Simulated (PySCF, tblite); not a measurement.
# thioformamide (CH₃NS): isotopologues and vibrational averages

Aim: rotational constants, zero-point energies and shieldings of isotopologues of thioformamide (CH₃NS) (`NC=S`).

Computed with tblite 0.8.0 (tight binding) and PySCF 2.14.0 (DFT, with response routines of our own); each step states its level. Atoms count from 0 throughout.

## 1. The molecule as given

6 atoms, charge 0, multiplicity 1; geometry from: force field or distance geometry start.

Bonds of the start (Å): C1–H5 1.07, C1–S2 1.69, N0–C1 1.38, N0–H3 1.02, N0–H4 1.06.

## 2. GFN2-xTB relaxation, lowest of a short conformer search

What the job is given:

```
{"job": {"xc": "GFN2-xTB", "basis": "xTB", "kind": "relax"}, "charge": 0, "multiplicity": 1}
N     -0.731900    -0.087900     0.012100
C      0.607300     0.231600    -0.049700
S      1.768000    -0.977000    -0.274000
H     -1.085900    -0.860900     0.569100
H     -1.482200     0.473800    -0.489000
H      0.937200     1.228400     0.145100
```

On the command line:

```console
$ OMP_NUM_THREADS=1 python ens_run.py task.json out
```

This one command runs the whole study; its stages follow in the order run.

The log of the run:

```text
step      E/eV     max force
  0    -266.32904    2.663
  1    -266.48563    0.974
  2    -266.52867    0.787
  3    -266.58258    0.852
  4    -266.63747    1.042
  5    -266.77607    1.592
  6    -266.83902    1.007
  7    -266.86445    0.912
  8    -266.88301    0.480
  9    -266.90261    0.414
 10    -266.91852    0.481
 11    -266.92888    0.415
 12    -266.94042    0.360
 13    -266.95050    0.421
 14    -266.95791    0.369
 15    -266.96209    0.278
 16    -266.96521    0.245
 17    -266.96859    0.181
 18    -266.97031    0.151
 19    -266.97146    0.176
 20    -266.97269    0.161
 21    -266.97369    0.115
 22    -266.97431    0.097
 23    -266.97473    0.059
 24    -266.97488    0.021
 25    -266.97491    0.017
 26    -266.97493    0.015
 27    -266.97496    0.021
 28    -266.97498    0.016
 29    -266.97500    0.012
 30    -266.97501    0.008
 31    -266.97502    0.007
 32    -266.97502    0.005
 33    -266.97502    0.002
```

The energy fell by 0.646 eV, and the atoms moved 0.33 Å (root mean square).

## 3. Tight optimisation and Hessian

What the job is given:

```
{"job": {"xc": "PBE0", "basis": "pcSseg-1", "grid": 2, "temperatures": [298.15, 350], "kind": "geom"}, "charge": 0, "multiplicity": 1}
N     -0.723201    -0.068972     0.026671
C      0.586878     0.182113    -0.065105
S      1.737554    -0.961900     0.048920
H     -1.019173    -1.021071     0.175306
H     -1.418365     0.653771    -0.046930
H      0.848797     1.224020    -0.225160
```

The log of the run:

```text
step   0  E = -13403.5652328 eV  max force = 0.57942
step   1  E = -13403.5814321 eV  max force = 0.18768
step   2  E = -13403.5825244 eV  max force = 0.00718
step   3  E = -13403.5825260 eV  max force = 0.00109
step   4  E = -13403.5825260 eV  max force = 0.00109
step   5  E = -13403.5825260 eV  max force = 0.00016
harmonic wavenumbers (cm-1): 378.5 440.2 638.9 902.4 968.0 1146.4 1335.1 1476.7 1631.7 3111.6 3564.3 3703.1
```

Wall time 67 s (1 thread of AMD EPYC 7B13, shared host); peak memory 0.38 GiB.

## 4. Displacements along the modes, parent

What the job is given:

```
{"job": {"xc": "PBE0", "basis": "pcSseg-1", "grid": 2, "temperatures": [298.15, 350], "kind": "vib", "mass_numbers": [14, 12, 32, 1, 1, 1]}, "charge": 0, "multiplicity": 1}
N     -0.723145    -0.071725     0.027049
C      0.588984     0.162230    -0.062422
S      1.780073    -0.958928     0.046773
H     -1.049994    -1.018169     0.176125
H     -1.401015     0.672482    -0.050220
H      0.817586     1.222072    -0.223603
```

The log of the run:

```text
mode    cm-1    km/mol   phi_rrr   E(+)/cm-1  E(-)/cm-1
  1    378.48   210.19      -3.1     105.10     105.27
  2    440.22     1.88     -28.9      78.63      80.68
  3    638.86     9.50      -0.9     121.33     121.19
  4    902.41    13.53     147.2     168.19     157.57
  5    968.00    31.72       0.9     176.74     176.59
  6   1146.39    19.95     -28.9     205.82     207.90
  7   1335.05    93.37     229.5     248.77     232.26
  8   1476.68   145.62     -24.8     265.18     266.98
  9   1631.69   240.77    -181.0     287.56     300.60
 10   3111.61    21.66    1985.0     636.98     494.52
 11   3564.33    65.84   -1636.7     586.34     703.98
 12   3703.05    65.64    -553.6     650.56     690.27
```

Run time: 59 s. Hardware: 1 thread of AMD EPYC 7B13, shared host; peak memory 0.38 GiB.

## 5. Displacements along the modes, 2H at atom 4

What the job is given:

```
{"job": {"xc": "PBE0", "basis": "pcSseg-1", "grid": 2, "temperatures": [298.15, 350], "kind": "vib", "mass_numbers": [14, 12, 32, 1, 2, 1]}, "charge": 0, "multiplicity": 1}
N     -0.723145    -0.071725     0.027049
C      0.588984     0.162230    -0.062422
S      1.780073    -0.958928     0.046773
H     -1.049994    -1.018169     0.176125
H     -1.401015     0.672482    -0.050220
H      0.817586     1.222072    -0.223603
```

The log of the run:

```text
mode    cm-1    km/mol   phi_rrr   E(+)/cm-1  E(-)/cm-1
  1    293.52   106.20       3.0      73.86      73.72
  2    425.64     1.72     -24.0      76.19      77.90
  3    611.71    47.96      -0.9     119.42     119.34
  4    801.50     5.90     -84.2     141.68     147.76
  5    966.05    37.93       0.9     176.46     176.29
  6   1082.99    28.92      96.1     198.58     191.66
  7   1332.27    88.73    -225.0     231.95     248.14
  8   1372.18    24.87      94.9     250.82     243.97
  9   1558.60   339.80    -152.8     275.35     286.36
 10   2666.07    67.45    1440.9     535.34     431.88
 11   3111.64    20.67   -1984.9     494.53     636.98
 12   3624.05    51.59   -2317.4     576.30     742.57
```

Run time: 59 s. Hardware: 1 thread of AMD EPYC 7B13, shared host; peak memory 0.38 GiB.

## 6. Displacements along the modes, 2H at atom 3

What the job is given:

```
{"job": {"xc": "PBE0", "basis": "pcSseg-1", "grid": 2, "temperatures": [298.15, 350], "kind": "vib", "mass_numbers": [14, 12, 32, 2, 1, 1]}, "charge": 0, "multiplicity": 1}
N     -0.723145    -0.071725     0.027049
C      0.588984     0.162230    -0.062422
S      1.780073    -0.958928     0.046773
H     -1.049994    -1.018169     0.176125
H     -1.401015     0.672482    -0.050220
H      0.817586     1.222072    -0.223603
```

The log of the run:

```text
mode    cm-1    km/mol   phi_rrr   E(+)/cm-1  E(-)/cm-1
  1    353.47   184.32      -2.9      91.20      91.31
  2    404.45     1.82      25.5      74.15      72.33
  3    548.35     2.64      -1.3     102.09     101.98
  4    861.19     7.87     -90.5     152.21     158.73
  5    952.76    18.07       0.9     174.36     174.19
  6   1045.17    16.22      84.8     191.27     185.16
  7   1277.47    67.36     147.9     235.58     224.94
  8   1459.79    43.35      22.3     264.06     262.48
  9   1532.36   357.47    -243.5     267.45     284.98
 10   2641.94    40.08   -1434.6     427.77     530.81
 11   3111.72    21.24   -1984.9     494.55     636.99
 12   3654.40    76.89   -2334.6     581.15     748.61
```

Run time: 58 s. Hardware: 1 thread of AMD EPYC 7B13, shared host; peak memory 0.38 GiB.

## 7. Displacements along the modes, 33S at atom 2, 2H at atom 4

What the job is given:

```
{"job": {"xc": "PBE0", "basis": "pcSseg-1", "grid": 2, "temperatures": [298.15, 350], "kind": "vib", "mass_numbers": [14, 12, 33, 1, 2, 1]}, "charge": 0, "multiplicity": 1}
N     -0.723145    -0.071725     0.027049
C      0.588984     0.162230    -0.062422
S      1.780073    -0.958928     0.046773
H     -1.049994    -1.018169     0.176125
H     -1.401015     0.672482    -0.050220
H      0.817586     1.222072    -0.223603
```

The log of the run:

```text
mode    cm-1    km/mol   phi_rrr   E(+)/cm-1  E(-)/cm-1
  1    293.47   106.29       3.0      73.87      73.73
  2    424.23     1.72     -23.9      75.94      77.64
  3    611.53    47.87      -0.9     119.40     119.32
  4    798.76     6.03     -84.3     141.19     147.27
  5    965.98    37.99       0.9     176.44     176.28
  6   1080.93    28.75      93.4     198.11     191.38
  7   1332.20    88.58    -225.3     231.93     248.14
  8   1372.05    24.87      94.8     250.79     243.95
  9   1558.46   339.09    -153.2     275.32     286.35
 10   2666.07    67.46    1440.9     535.34     431.88
 11   3111.64    20.67   -1984.9     494.53     636.98
 12   3624.05    51.59   -2317.4     576.30     742.57
```

Wall time 58 s (1 thread of AMD EPYC 7B13, shared host); peak memory 0.38 GiB.

## 8. Displacements along the modes, 15N at atom 0

What the job is given:

```
{"job": {"xc": "PBE0", "basis": "pcSseg-1", "grid": 2, "temperatures": [298.15, 350], "kind": "vib", "mass_numbers": [15, 12, 32, 1, 1, 1]}, "charge": 0, "multiplicity": 1}
N     -0.723145    -0.071725     0.027049
C      0.588984     0.162230    -0.062422
S      1.780073    -0.958928     0.046773
H     -1.049994    -1.018169     0.176125
H     -1.401015     0.672482    -0.050220
H      0.817586     1.222072    -0.223603
```

The log of the run:

```text
mode    cm-1    km/mol   phi_rrr   E(+)/cm-1  E(-)/cm-1
  1    376.47   209.73       3.1     104.58     104.41
  2    436.04     1.81     -28.2      77.88      79.89
  3    637.49     8.71      -0.9     120.99     120.85
  4    897.61    11.88    -141.9     156.92     167.15
  5    967.82    32.07      -0.9     176.56     176.71
  6   1143.52    19.88      31.3     207.46     205.20
  7   1324.33   103.65     234.0     247.01     230.17
  8   1474.53   150.11     -23.6     264.85     266.56
  9   1620.04   220.83     172.5     298.19     285.77
 10   3111.60    21.70    1985.0     636.98     494.52
 11   3559.73    62.87    1637.4     703.18     585.50
 12   3691.43    65.21     576.2     688.99     647.65
```

It took 58 s on 1 thread of AMD EPYC 7B13, shared host; peak memory 0.38 GiB.

## 9. Displacements along the modes, 33S at atom 2

What the job is given:

```
{"job": {"xc": "PBE0", "basis": "pcSseg-1", "grid": 2, "temperatures": [298.15, 350], "kind": "vib", "mass_numbers": [14, 12, 33, 1, 1, 1]}, "charge": 0, "multiplicity": 1}
N     -0.723145    -0.071725     0.027049
C      0.588984     0.162230    -0.062422
S      1.780073    -0.958928     0.046773
H     -1.049994    -1.018169     0.176125
H     -1.401015     0.672482    -0.050220
H      0.817586     1.222072    -0.223603
```

The log of the run:

```text
mode    cm-1    km/mol   phi_rrr   E(+)/cm-1  E(-)/cm-1
  1    378.47   210.27      -3.1     105.12     105.28
  2    438.68     1.88     -28.7      78.36      80.40
  3    638.67     9.46      -0.9     121.30     121.16
  4    898.52    13.66     147.0     167.48     156.88
  5    967.94    31.76       0.9     176.73     176.58
  6   1145.67    19.83     -27.5     205.74     207.73
  7   1335.01    93.34     229.9     248.78     232.24
  8   1476.39   145.10      25.3     266.95     265.11
  9   1631.67   240.43    -181.1     287.55     300.60
 10   3111.61    21.65    1985.0     636.98     494.52
 11   3564.33    65.84   -1636.7     586.34     703.98
 12   3703.05    65.64    -553.6     650.56     690.27
```

Wall time 59 s (1 thread of AMD EPYC 7B13, shared host); peak memory 0.38 GiB.

## 10. Displacements along the modes, 13C at atom 1, 2H at atom 4

What the job is given:

```
{"job": {"xc": "PBE0", "basis": "pcSseg-1", "grid": 2, "temperatures": [298.15, 350], "kind": "vib", "mass_numbers": [14, 13, 32, 1, 2, 1]}, "charge": 0, "multiplicity": 1}
N     -0.723145    -0.071725     0.027049
C      0.588984     0.162230    -0.062422
S      1.780073    -0.958928     0.046773
H     -1.049994    -1.018169     0.176125
H     -1.401015     0.672482    -0.050220
H      0.817586     1.222072    -0.223603
```

The log of the run:

```text
mode    cm-1    km/mol   phi_rrr   E(+)/cm-1  E(-)/cm-1
  1    293.35   106.13       3.0      73.87      73.73
  2    421.37     1.67     -24.2      75.41      77.13
  3    607.30    46.72      -0.9     118.77     118.69
  4    798.84     6.60     -87.1     141.07     147.36
  5    957.18    39.28       0.9     174.88     174.71
  6   1067.02    29.52      88.5     195.42     189.05
  7   1314.68   105.30    -235.2     228.47     245.39
  8   1365.73    25.02      98.1     249.83     242.75
  9   1539.01   299.45    -133.7     272.54     282.17
 10   2665.99    66.60    1441.2     535.34     431.85
 11   3102.06    20.31   -1975.3     493.12     634.87
 12   3624.05    51.59   -2317.4     576.30     742.57
```

Run time: 59 s. Hardware: 1 thread of AMD EPYC 7B13, shared host; peak memory 0.38 GiB.

## 11. Vibrational averages by isotopologue

What the job is given:

```
{"job": {"xc": "PBE0", "basis": "pcSseg-1", "grid": 2, "temperatures": [298.15, 350], "kind": "iso"}, "charge": 0, "multiplicity": 1}
N     -0.723145    -0.071725     0.027049
C      0.588984     0.162230    -0.062422
S      1.780073    -0.958928     0.046773
H     -1.049994    -1.018169     0.176125
H     -1.401015     0.672482    -0.050220
H      0.817586     1.222072    -0.223603
```

The log of the run:

```text
parent
  Be/MHz 62854.656 6074.955 5539.552
  B0/MHz 62231.229 6053.108 5513.26
  ZPE/cm-1 9648.4
  <sigma>(0 K)/ppm 107.943 -17.797 93.029 24.609 25.222 21.972
2H at atom 4
  Be/MHz 62616.507 5646.373 5179.332
  B0/MHz 61972.721 5626.98 5156.487
  ZPE/cm-1 8923.1
  <sigma>(0 K)/ppm 108.612 -17.413 96.365 24.614 25.310 21.977
2H at atom 3
  Be/MHz 52911.905 5904.289 5311.585
  B0/MHz 52435.309 5886.646 5289.304
  ZPE/cm-1 8921.5
  <sigma>(0 K)/ppm 108.493 -17.575 94.938 24.709 25.230 21.983
33S at atom 2, 2H at atom 4
  Be/MHz 62558.358 5574.619 5118.506
  B0/MHz 61914.925 5555.561 5096.051
  ZPE/cm-1 8919.7
  <sigma>(0 K)/ppm 108.614 -17.407 96.409 24.614 25.310 21.978
15N at atom 0
  Be/MHz 62412.679 5894.497 5385.837
  B0/MHz 61795.582 5872.949 5360.144
  ZPE/cm-1 9620.3
  <sigma>(0 K)/ppm 107.979 -17.768 93.273 24.610 25.224 21.973
33S at atom 2
  Be/MHz 62791.873 5998.156 5475.146
  B0/MHz 62168.678 5976.691 5449.307
  ZPE/cm-1 9645.0
  <sigma>(0 K)/ppm 107.945 -17.791 93.074 24.609 25.222 21.972
13C at atom 1, 2H at atom 4
  Be/MHz 60893.013 5633.469 5156.426
  B0/MHz 60283.919 5614.667 5134.071
  ZPE/cm-1 8878.3
  <sigma>(0 K)/ppm 108.663 -17.369 96.815 24.616 25.312 21.981
```

Rotational constants (MHz) at equilibrium and in the ground state:

| isotopologue | Be | B0 | zero-point change (cm⁻¹) |
| --- | --- | --- | --- |
| parent | 62854.7, 6075.0, 5539.6 | 62231.2, 6053.1, 5513.3 | 0.0 |
| 2H at atom 4 | 62616.5, 5646.4, 5179.3 | 61972.7, 5627.0, 5156.5 | -725.3 |
| 2H at atom 3 | 52911.9, 5904.3, 5311.6 | 52435.3, 5886.6, 5289.3 | -726.9 |
| 33S at atom 2, 2H at atom 4 | 62558.4, 5574.6, 5118.5 | 61914.9, 5555.6, 5096.1 | -728.7 |
| 15N at atom 0 | 62412.7, 5894.5, 5385.8 | 61795.6, 5872.9, 5360.1 | -28.1 |
| 33S at atom 2 | 62791.9, 5998.2, 5475.1 | 62168.7, 5976.7, 5449.3 | -3.4 |
| 13C at atom 1, 2H at atom 4 | 60893.0, 5633.5, 5156.4 | 60283.9, 5614.7, 5134.1 | -770.1 |

Shieldings of the first species (ppm): at equilibrium, the vibrational parts at 0 K, and the averages:

| atom | equilibrium | anharmonic | harmonic | 0 K | 298.15 K | 350 K |
| --- | --- | --- | --- | --- | --- | --- |
| N0 | 115.09 | -0.89 | -6.27 | 107.94 | 107.66 | 107.57 |
| C1 | -12.15 | -1.95 | -3.70 | -17.80 | -18.88 | -19.32 |
| S2 | 141.52 | -13.00 | -35.49 | 93.03 | 84.02 | 80.20 |
| H3 | 25.10 | -0.01 | -0.48 | 24.61 | 24.63 | 24.64 |
| H4 | 25.64 | 0.12 | -0.54 | 25.22 | 25.24 | 25.25 |
| H5 | 22.51 | -0.16 | -0.38 | 21.97 | 21.94 | 21.93 |

Isotope effects on the shieldings at 0 K (ppb; positive means more shielded):

| atom | 2H at atom 4 | 2H at atom 3 | 33S at atom 2, 2H at atom 4 | 15N at atom 0 | 33S at atom 2 | 13C at atom 1, 2H at atom 4 |
| --- | --- | --- | --- | --- | --- | --- |
| N0 | 669 | 550 | 671 | 36 | 2 | 720 |
| C1 | 384 | 221 | 389 | 29 | 6 | 428 |
| S2 | 3336 | 1909 | 3380 | 243 | 44 | 3786 |
| H3 | 5 | 100 | 6 | 1 | 0 | 7 |
| H4 | 88 | 7 | 88 | 2 | 0 | 90 |
| H5 | 6 | 11 | 6 | 1 | 0 | 9 |

## 12. Tight optimisation and Hessian, xc B97-2; basis IGLO-II

What the job is given:

```
{"job": {"xc": "B97-2", "basis": "IGLO-II", "grid": 2, "temperatures": [298.15, 350], "j": false, "kind": "geom"}, "charge": 0, "multiplicity": 1}
N     -0.723201    -0.068972     0.026671
C      0.586878     0.182113    -0.065105
S      1.737554    -0.961900     0.048920
H     -1.019173    -1.021071     0.175306
H     -1.418365     0.653771    -0.046930
H      0.848797     1.224020    -0.225160
```

The log of the run:

```text
step   0  E = -13410.9884533 eV  max force = 0.43992
step   1  E = -13411.0004635 eV  max force = 0.15548
step   2  E = -13411.0012785 eV  max force = 0.01192
step   3  E = -13411.0012809 eV  max force = 0.00169
step   4  E = -13411.0012809 eV  max force = 0.00019
step   5  E = -13411.0012809 eV  max force = 0.00019
harmonic wavenumbers (cm-1): 328.6 438.9 626.1 899.8 965.9 1154.3 1323.5 1478.3 1650.5 3106.1 3599.5 3737.0
```

It took 78 s on 1 thread of AMD EPYC 7B13, shared host; peak memory 0.46 GiB.

## 13. Displacements along the modes, xc B97-2; basis IGLO-II; parent

What the job is given:

```
{"job": {"xc": "B97-2", "basis": "IGLO-II", "grid": 2, "temperatures": [298.15, 350], "j": false, "kind": "vib", "mass_numbers": [14, 12, 32, 1, 1, 1]}, "charge": 0, "multiplicity": 1}
N     -0.724552    -0.071333     0.027176
C      0.590313     0.162404    -0.062484
S      1.777418    -0.955847     0.046398
H     -1.047953    -1.013253     0.175327
H     -1.399610     0.668988    -0.049880
H      0.816875     1.217003    -0.222835
```

The log of the run:

```text
mode    cm-1    km/mol   phi_rrr   E(+)/cm-1  E(-)/cm-1
  1    328.61   196.08       0.5     108.47     108.34
  2    438.92     2.21     -30.4      78.38      80.52
  3    626.14     3.82       1.0     119.00     119.11
  4    899.78    12.19     144.9     167.61     157.16
  5    965.92    26.96      -0.6     176.27     176.41
  6   1154.33    19.07     -27.7     207.29     209.35
  7   1323.48   117.32     263.8     248.00     228.96
  8   1478.34   155.89     -18.0     265.74     267.04
  9   1650.54   187.53    -190.8     290.56     304.22
 10   3106.09    29.56    2006.5     636.97     493.15
 11   3599.49    45.80   -1627.3     592.88     709.85
 12   3736.98    43.19    -404.8     661.89     690.94
```

Wall time 72 s (1 thread of AMD EPYC 7B13, shared host); peak memory 0.45 GiB.

## 14. Displacements along the modes, xc B97-2; basis IGLO-II; 2H at atom 4

What the job is given:

```
{"job": {"xc": "B97-2", "basis": "IGLO-II", "grid": 2, "temperatures": [298.15, 350], "j": false, "kind": "vib", "mass_numbers": [14, 12, 32, 1, 2, 1]}, "charge": 0, "multiplicity": 1}
N     -0.724552    -0.071333     0.027176
C      0.590313     0.162404    -0.062484
S      1.777418    -0.955847     0.046398
H     -1.047953    -1.013253     0.175327
H     -1.399610     0.668988    -0.049880
H      0.816875     1.217003    -0.222835
```

The log of the run:

```text
mode    cm-1    km/mol   phi_rrr   E(+)/cm-1  E(-)/cm-1
  1    258.11   105.30       0.0      75.09      75.16
  2    424.48     2.04     -25.5      75.97      77.76
  3    591.96    33.97      -1.3     116.22     116.18
  4    802.55     5.25     -85.1     141.82     147.96
  5    963.91    32.50       0.6     176.11     175.97
  6   1086.39    27.42      92.2     199.08     192.39
  7   1322.10   115.89    -265.7     228.65     247.83
  8   1388.41    26.38      88.3     253.43     247.12
  9   1557.46   295.74    -123.1     276.26     285.04
 10   2687.68    47.99    1448.4     539.51     435.49
 11   3106.14    28.58   -2006.3     493.17     636.97
 12   3662.87    35.58   -2329.3     582.87     749.96
```

Wall time 70 s (1 thread of AMD EPYC 7B13, shared host); peak memory 0.45 GiB.

## 15. Vibrational averages by isotopologue, second settings

What the job is given:

```
{"job": {"xc": "B97-2", "basis": "IGLO-II", "grid": 2, "temperatures": [298.15, 350], "j": false, "kind": "iso"}, "charge": 0, "multiplicity": 1}
N     -0.724552    -0.071333     0.027176
C      0.590313     0.162404    -0.062484
S      1.777418    -0.955847     0.046398
H     -1.047953    -1.013253     0.175327
H     -1.399610     0.668988    -0.049880
H      0.816875     1.217003    -0.222835
```

The log of the run:

```text
parent
  Be/MHz 63103.687 6090.04 5554.029
  B0/MHz 62415.714 6068.018 5527.906
  ZPE/cm-1 9654.3
  <sigma>(0 K)/ppm 115.416 -8.138 106.341 25.410 25.973 22.553
2H at atom 4
  Be/MHz 62865.512 5660.929 5193.283
  B0/MHz 62149.388 5641.761 5170.991
  ZPE/cm-1 8926.0
  <sigma>(0 K)/ppm 116.138 -7.714 109.959 25.418 26.068 22.561
```

It took 3.7 min on 1 thread of AMD EPYC 7B13, shared host; peak memory 0.46 GiB. This counts the runs that the step sums up.

Rotational constants (MHz) at equilibrium and in the ground state:

| isotopologue | Be | B0 | zero-point change (cm⁻¹) |
| --- | --- | --- | --- |
| parent | 63103.7, 6090.0, 5554.0 | 62415.7, 6068.0, 5527.9 | 0.0 |
| 2H at atom 4 | 62865.5, 5660.9, 5193.3 | 62149.4, 5641.8, 5171.0 | -728.3 |

Shieldings of the first species (ppm): at equilibrium, the vibrational parts at 0 K, and the averages:

| atom | equilibrium | anharmonic | harmonic | 0 K | 298.15 K | 350 K |
| --- | --- | --- | --- | --- | --- | --- |
| N0 | 122.97 | -0.75 | -6.80 | 115.42 | 114.98 | 114.84 |
| C1 | -2.29 | -1.98 | -3.87 | -8.14 | -9.65 | -10.20 |
| S2 | 154.86 | -13.10 | -35.42 | 106.34 | 94.29 | 89.64 |
| H3 | 25.92 | 0.02 | -0.54 | 25.41 | 25.44 | 25.45 |
| H4 | 26.43 | 0.18 | -0.63 | 25.97 | 26.00 | 26.01 |
| H5 | 23.12 | -0.17 | -0.40 | 22.55 | 22.51 | 22.49 |

Isotope effects on the shieldings at 0 K (ppb; positive means more shielded):

| atom | 2H at atom 4 |
| --- | --- |
| N0 | 722 |
| C1 | 424 |
| S2 | 3617 |
| H3 | 8 |
| H4 | 95 |
| H5 | 8 |

## 16. Summary of results

```
                  quantity                        value
               point group                           Cs
   B0 of the first species  62231.2, 6053.1, 5513.3 MHz
         zero-point energy                    9648 cm⁻¹
zero-point change of σ(S2)                   -48.49 ppm
```

In words: Zero-point motion changes the shielding of S2 most, by -48.49 ppm. Internal rotors are held in one well.
